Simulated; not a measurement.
Job for the program: R-B3LYP/def2-TZVPPD on CHN (SMILES C#N). Files ending in .json are basis or fitting sets from the Basis Set Exchange.

Input:
```yaml
crystal:
  periodic: [false, false, false]
  atoms:
    - {symbol: C, position_ang: [0.24876285, 0.27418838, 3.66553101]}
    - {symbol: N, position_ang: [0.32837482, 0.35004516, 4.80689528]}
    - {symbol: H, position_ang: [0.17401066, 0.20283997, 2.59865424]}
basis:
  gaussian:
    orbitals: def2-TZVPPD.json
hamiltonian:
  xc: {name: B3LYP}
scf: {lower_state_search: off}
```

The head of its log:

```
WARN dft: RAYON_NUM_THREADS=2 ignored (pool sized by the plan → 2); use --threads N
Functional definition: B3LYP
these checks for a lower state are left out or cut short: stability, starts, cluster_reference, orbital_swaps, neighbouring_geometries, increment
integrals: 0.01 GiB planned
412 factors; their error is unknown
mean field: 0.18 GiB planned
mean field evaluation 1: about -2539.4325 eV, gradient 4.4e1 eV
mean field evaluation 2: about -2531.1422 eV, gradient 7.3e1 eV
```

Question: What total energy does the run end on?

Answer: -93.4649 hartree.
